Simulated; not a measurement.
in.yaml

```yaml
crystal:
  periodic: [false, false, false]
  atoms:
    - {symbol: N, position_ang: [0.000000, -0.402222, 1.503030]}
    - {symbol: O, position_ang: [0.000000, 0.563274, 0.584427]}
    - {symbol: S, position_ang: [0.000000, -0.105356, -0.948167]}
basis:
  gaussian: {orbitals: 6-31G, fitting: {mean_field: def2-universal-jkfit}}
magnetization: {spin_polarized: false, initial_magnetization: 1}
correlation: {method: ccsdt_q_b, electrons: valence, diis_vectors: 1}
accuracy: high
```

```sh
$ dft run in.yaml --threads 1 --pin off --events-out ev --progress --plain --max-ram 2393MiB
```

The program prints:

```
282 factors; integrals over basis functions are off by at most 1.9e-3 eV
mean field evaluation 1: about -14324.2886 eV, gradient 2.3e1 eV
mean field evaluation 2: about -14318.1530 eV, gradient 5.1e1 eV
mean field evaluation 4: about -14326.1924 eV, gradient 5.9e0 eV
mean field evaluation 8: about -14326.6701 eV, gradient 8.3e-1 eV
mean field evaluation 16: about -14325.8228 eV, gradient 1.2e1 eV
mean field evaluation 32: about -14320.0950 eV, gradient 4.4e1 eV
mean field evaluation 64: about -14326.1888 eV, gradient 5.3e-3 eV
mean field evaluation 96: about -14325.6817 eV, gradient 4.1e-1 eV
mean field evaluation 128: about -14326.9930 eV, gradient 1.8e-1 eV
mean field evaluation 160: about -14327.0748 eV, gradient 2.8e-8 eV
...
mean field -14327.07481309 eV, -526.5102881410 hartree, gradient 2.8e-8 eV, S^2 0.750000; 20 other end points of the search recorded, 0 dependent functions left out
...
determinant -14327.07481309 eV, -526.5102881410 hartree, with singles and doubles -14334.43260282 eV, -526.7806819264 hartree
determinant -14326.99390055 eV, -526.5073146598 hartree, with singles and doubles -14334.61477172 eV, -526.7873765097 hartree
determinant -14326.68309700 eV, -526.4958928403 hartree, with singles and doubles -14335.60569820 eV, -526.8237923861 hartree
determinant -14326.18883096 eV, -526.4777288984 hartree, with singles and doubles -14333.76143746 eV, -526.7560170541 hartree
determinant -14326.04767926 eV, -526.4725416689 hartree, with singles and doubles -14335.14123623 eV, -526.8067237239 hartree
determinant -14325.72318710 eV, -526.4606168019 hartree, with singles and doubles -14334.43413412 eV, -526.7807382004 hartree
determinant -14325.67903702 eV, -526.4589943166 hartree, with singles and doubles -14334.15209095 eV, -526.7703733050 hartree
determinant -14325.63746276 eV, -526.4574664907 hartree, with singles and doubles -14332.45131573 eV, -526.7078709688 hartree
determinant -14326.68309700 eV, -526.4958928403 hartree, with singles and doubles -14335.76492564 eV, -526.8296438868 hartree
determinant -14326.04767926 eV, -526.4725416689 hartree, with singles and doubles -14335.51633752 eV, -526.8205084420 hartree
determinant -14325.49743134 eV, -526.4523204310 hartree, with singles and doubles -14335.66789479 eV, -526.8260780688 hartree
determinant -14325.49743134 eV, -526.4523204310 hartree, with singles and doubles -14335.82440666 eV, -526.8318297740 hartree
unrestricted determinant -14329.36901145 eV, -526.5945983755 hartree, S^2 1.7354
7 core orbitals not correlated: weight in the atoms' cores, before any rotation towards them, 1.000 or more for the frozen orbitals, at most 0.000 for the correlated occupied ones
reference -14326.68309700 eV, -526.4958928403 hartree; 9, 8 occupied and 15, 16 virtual orbitals, 282 factors
second order -8.73572459 eV of doubles, -0.04414533 eV of singles
...
the amplitudes didn't converge, or were refused; trying again from the screening CCSD amplitudes
...
cycle 290  -9.61789367 eV  change   -9.7e-7 eV  update   3.7e-6
cycle 291  -9.61789330 eV  change    3.7e-7 eV  update   3.6e-6
cycle 292  -9.61789492 eV  change   -1.6e-6 eV  update   3.5e-6
cycle 293  -9.61789372 eV  change    1.2e-6 eV  update   3.4e-6
cycle 294  -9.61789446 eV  change   -7.5e-7 eV  update   3.3e-6
cycle 295  -9.61789405 eV  change    4.1e-7 eV  update   3.2e-6
cycle 296  -9.61789556 eV  change   -1.5e-6 eV  update   3.1e-6
cycle 297  -9.61789463 eV  change    9.3e-7 eV  update   3.1e-6
cycle 298  -9.61789523 eV  change   -6.1e-7 eV  update   3.0e-6
cycle 299  -9.61789476 eV  change    4.8e-7 eV  update   2.9e-6
Error: not converged in 300 cycles: update norm 2.985e-6, energy change -9.166e-7 eV
```

The run gave no result to rely on (not converged).

Ran on 1 thread of AMD EPYC 7B13, shared host: 2 min wall, 0.42 GiB peak host memory.
